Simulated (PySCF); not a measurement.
NMR data simulated for an unnamed compound:

1H NMR (400 MHz, computed): δ 7.53 (m, 4H), 7.32 (m, 4H), 7.25 (m, 2H).

13C{1H} NMR (computed): δ 139.1 (CH), 134.0 (CH), 133.7 (CH), 129.7 (C), 98.5 (C).

PySCF calculation with B3LYP/pcSseg-1 with gauge-including orbitals, J: B3LYP/pcJ-1 (without the spin–dipole term) and coordinates at the PBE0-D3(BJ)/def2-SVP level; one conformer, gas phase, rapidly exchanging positions averaged, non-relativistic Hamiltonian.

Chemical shifts δ = σref − σ; 1H and 13C vs TMS, all at this level.

Question: Which of these does the molecule contain: a C≡C triple bond, a benzene ring, an ester, an amide, an NH or NH2 group?

Answer: 
- A C≡C triple bond: yes (δC 98.5).
- A benzene ring: yes.
- An ester: no.
- An amide: no.
- An NH or NH2 group: no.

The data belong to Tolan, C₁₄H₁₀; they needn't prove each group on their own.

Carbon signals by region: 4 in the sp2 and nitrile region (100–160 ppm), 1 at 50–100 ppm.

Splittings below 1 Hz are ignored in the labels, and close J values are merged. Couplings among chemically equivalent protons are left out too, so labels in AA′BB′ or AA′XX′ sets are apparent multiplicities. Unscaled 3J(H,H) at this level run about 10 % above measured values. Shifts are as computed. Against solution values, carbons near 30 ppm lie about +2 ppm off and those near 130 ppm about +6 ppm (rms about the fit 1.1 ppm; single classes can miss by 10 ppm). Of 1328 compounds with measured shifts, 309 miss one by over three times the rms of a fit or turn the order of signals round; such compounds aren't used in these exercises. Signals without a measured value on file couldn't be tested in this way.

Wall times with 24 atoms in the input: B3LYP/pcSseg-1 NMR shielding, 61 s; B3LYP/pcJ-1 indirect spin-spin coupling, 2.7 min. They ran on 2 threads of Intel Xeon Platinum 8259CL. This isn't a like-for-like benchmark. The hosts were shared, so the times are rough.
